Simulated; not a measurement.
Rock-salt MgSe was calculated with LC-ωPBE (plane waves, PAW).

Run with plane-wave cutoff 520 eV, 8×8×8 k mesh, scalar-relativistic PAW data made under PBE.

Cell (relaxed at this level):

Space group Fm-3m (No. 225); a = b = c = 5.4244 Å, α = β = γ = 90.00°

| atom | site | symmetry | x | y | z |
|---|---|---|---|---|---|
| Mg | 4a | m-3m | 0.0000 | 0.0000 | 0.0000 |
| Se | 4b | m-3m | 0.5000 | 0.5000 | 0.5000 |
(The calculation used a cell of 2 atoms; values per cell refer to that cell.)

**Question.** Estimate the Poisson ratio, Young modulus, Voigt–Reuss–Hill bulk modulus, elastic constant C44, elastic constant C11 and elastic constant C12 that the calculation returns.

**Answer.** 
- Poisson ratio: 0.221
- Young modulus: 122 GPa
- Voigt–Reuss–Hill bulk modulus: 72.9 GPa
- elastic constant C44: 50.4 GPa
- elastic constant C11: 138 GPa
- elastic constant C12: 40.2 GPa

Elastic constants are with the ions relaxed.

Computed values are for the static lattice.

The result took about 40 core-minutes (a rough figure).
